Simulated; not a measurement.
Breaking the N1–H2 bond and 2 like it together in NH3 (SMILES N) (multiplicity 1 held, fragments rigid). Energies count from the point at 1.014 Å.
Geometry at that point (charge 0, multiplicity 1):
| atom | x (Å) | y (Å) | z (Å) |
|---|---|---|---|
| N | 0.0004 | -0.0009 | 0.1116 |
| H | -0.5856 | -0.7374 | -0.2646 |
| H | -0.3489 | 0.8782 | -0.2523 |
| H | 0.9319 | -0.1345 | -0.2646 |

R- and RO- levels are restricted; in cc, def2 and unpolarised 6-31G sets they are followed outwards from rest. U- levels take the lowest unrestricted solution at each point, which mixes spins at long bonds. Full CI gives the lowest state of the spin. Curves can end on different states.

Frozen-core correlation.

Run with an electronic-structure code (Gaussian orbitals).

The comparison value is 236.79 kcal/mol (FCI/6-31G). Full CI is exact for the correlated electrons in its own basis alone.

**Question.** Order these levels by the size of their error in the energy at R = 3.243 Å, against full CI in the same basis, smallest first: U-MP2/6-31G, R-MP2/6-31G, R-HF/6-31G, U-SCS-MP2/6-31G, U-HF/6-31G. Give each level's value less the comparison value.

**Answer.** U-SCS-MP2/6-31G (0.13 kcal/mol), U-MP2/6-31G (-4.31 kcal/mol), R-MP2/6-31G (-27.59 kcal/mol), U-HF/6-31G (-60.12 kcal/mol), R-HF/6-31G (364.88 kcal/mol)

Doubts at one or more of the structures used: a spin-contaminated determinant (U-MP2/6-31G, U-SCS-MP2/6-31G, U-HF/6-31G); a restricted determinant that unrestricted orbitals would lower (R-MP2/6-31G, R-HF/6-31G).

The program is an electronic-structure code.
